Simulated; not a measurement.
**Molecular dynamics, step by step**

C$_{3}$H$_{7}$Cl (SMILES C=C.CCl), singlet, PBE0-D4/def2-SVP. Settings (timestep in fs, temperature in K, friction in 1/fs; T counts 33 degrees of freedom, while the starting velocities carry no drift of the centre of mass, so T starts below the set value):

```yaml
hamiltonian: {xc: pbe0, dispersion: d4}
md: {n_steps: 60, timestep: 1.0, temperature: 1500, ensemble: nvt_langevin, seed: 583, friction: 0.01, initial_velocities: maxwell_boltzmann}
```

Start (the SMILES describes the start alone):

```xyz
11
angstrom
C -0.2475 -0.2779 -1.7774
C 0.0250 0.9912 -1.5191
H -1.2637 -0.6572 -1.7609
H 0.5338 -0.9896 -2.0221
H 1.0408 1.3715 -1.5416
H -0.7566 1.7044 -1.2802
C 0.1231 -0.3976 1.8391
Cl 0.2512 -0.7751 3.5688
H 0.3681 -1.2888 1.2669
H 0.8206 0.4018 1.6024
H -0.8948 -0.0825 1.6241
```

```csv
step,time (fs),potential energy less the start (meV),kinetic energy (meV),T (K)
0,0.00,0.0,1938.9,1364
4,4.00,853.4,1101.3,775
8,8.00,1124.7,1173.8,826
12,12.00,843.3,1382.6,972
16,16.00,1083.0,1408.2,990
20,20.00,912.8,1419.1,998
24,24.00,1001.3,1336.9,940
28,28.00,763.7,1612.2,1134
32,32.00,547.2,1827.8,1285
36,36.00,643.3,2159.5,1519
40,40.00,1082.4,1547.6,1088
44,44.00,1131.6,1698.9,1195
48,48.00,766.8,1856.2,1306
52,52.00,646.2,1864.9,1312
56,56.00,1150.2,1453.5,1022
60,60.00,1030.2,1851.2,1302
```

Step 16, positions (Å) and forces (eV/Å):

```json
{"atom": "C1", "x": "-0.307", "y": "-0.202", "z": "-1.790", "Fx": "-0.968", "Fy": "0.793", "Fz": "0.642"}
{"atom": "C2", "x": "0.067", "y": "1.063", "z": "-1.487", "Fx": "1.721", "Fy": "1.153", "Fz": "0.257"}
{"atom": "H3", "x": "-1.107", "y": "-0.790", "z": "-1.195", "Fx": "1.360", "Fy": "1.074", "Fz": "-0.820"}
{"atom": "H4", "x": "0.032", "y": "-0.659", "z": "-2.717", "Fx": "0.178", "Fy": "-0.290", "Fz": "-0.131"}
{"atom": "H5", "x": "0.933", "y": "1.754", "z": "-2.040", "Fx": "-2.458", "Fy": "-2.193", "Fz": "1.073"}
{"atom": "H6", "x": "-0.276", "y": "1.561", "z": "-0.528", "Fx": "0.139", "Fy": "-0.518", "Fz": "-1.063"}
{"atom": "C7", "x": "0.095", "y": "-0.550", "z": "1.658", "Fx": "-0.552", "Fy": "1.076", "Fz": "2.200"}
{"atom": "Cl8", "x": "0.305", "y": "-0.789", "z": "3.639", "Fx": "-0.383", "Fy": "-0.061", "Fz": "-2.673"}
{"atom": "H9", "x": "0.310", "y": "-1.485", "z": "1.064", "Fx": "-0.102", "Fy": "0.988", "Fz": "0.821"}
{"atom": "H10", "x": "0.725", "y": "0.347", "z": "1.544", "Fx": "0.645", "Fy": "-0.778", "Fz": "-0.438"}
{"atom": "H11", "x": "-0.915", "y": "-0.066", "z": "1.535", "Fx": "0.420", "Fy": "-1.243", "Fz": "0.131"}
```

Step 20, positions (Å) and forces (eV/Å):

```
atom       x       y       z      Fx      Fy      Fz
  C1  -0.339  -0.175  -1.796   2.056   2.897  -1.668
  C2   0.119   1.081  -1.508  -3.596  -4.626   3.442
  H3  -0.895  -0.755  -1.108  -0.656  -0.744   0.847
  H4  -0.105  -0.568  -2.805  -0.298  -0.193   0.475
  H5   0.590   1.748  -2.071   2.460   2.671  -3.297
  H6  -0.133   1.485  -0.522   0.006   0.019   0.163
  C7   0.077  -0.554   1.664  -0.311  -0.916   3.139
 Cl8   0.315  -0.788   3.652  -0.206   0.178  -2.380
  H9   0.214  -1.591   1.247  -0.074   1.253   0.151
 H10   0.768   0.245   1.459   0.884  -0.031  -0.504
 H11  -0.921  -0.107   1.663  -0.267  -0.508  -0.368
```

Step 44, positions (Å) and forces (eV/Å):

| atom | x | y | z | Fx | Fy | Fz |
| --- | --- | --- | --- | --- | --- | --- |
| C1 | -0.422 | -0.022 | -1.814 | 0.630 | -0.101 | 1.483 |
| C2 | 0.225 | 1.145 | -1.626 | 0.317 | 0.759 | -1.058 |
| H3 | -0.367 | -0.990 | -1.186 | 0.558 | 1.731 | -0.773 |
| H4 | -1.147 | -0.106 | -2.576 | -1.252 | -0.010 | -1.161 |
| H5 | 0.168 | 2.167 | -2.207 | -0.525 | -2.321 | 0.655 |
| H6 | 1.064 | 1.200 | -0.952 | 0.273 | -0.071 | 0.884 |
| C7 | 0.103 | -0.741 | 2.037 | 2.736 | 2.688 | -2.597 |
| Cl8 | 0.490 | -0.711 | 3.635 | 0.152 | -0.230 | 5.336 |
| H9 | -0.369 | -1.620 | 1.748 | -0.933 | -2.036 | -0.840 |
| H10 | 1.212 | -0.647 | 1.710 | -2.254 | -0.148 | -1.429 |
| H11 | -0.517 | 0.146 | 1.812 | 0.298 | -0.262 | -0.500 |

Last step (60):

C1  (-0.427, 0.105, -1.747)
C2  (0.329, 1.181, -1.765)
H3  (0.035, -0.784, -1.406)
H4  (-1.547, -0.017, -1.945)
H5  (-0.086, 2.109, -2.107)
H6  (1.312, 1.369, -1.316)
C7  (0.261, -0.827, 1.864)
Cl8  (0.631, -0.654, 3.744)
H9  (-0.777, -1.438, 1.884)
H10  (0.868, -1.267, 1.134)
H11  (0.053, 0.173, 1.429)
(Å)

Time: 69 s of wall clock on 4 CPU threads of an Arm Neoverse V1; the host was shared. Peak host memory: 0.63 GiB.
